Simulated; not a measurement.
System: 1T (CdI2-type) PdTe₂. Method: PBE (PAW).

Numerical settings: plane-wave cutoff 520 eV, scalar-relativistic PAW data made under PBE.

Computed at the level's own relaxed cell.

Question: Predict the equilibrium volume per atom, equilibrium lattice constant a and lattice parameter c.

Answer: 
- equilibrium volume per atom: 25.31 Å³/atom
- equilibrium lattice constant a: 4.102 Å
- lattice parameter c: 5.210 Å

Note: the cell comes from a level without a dispersion term, which matters for the spacing of layers, chains or molecules; the bulk modulus comes from volumes at which shape and atoms were relaxed.

Spin–orbit coupling is not included.

Computed values are for the static lattice.

The result took very roughly 26 core-minutes.
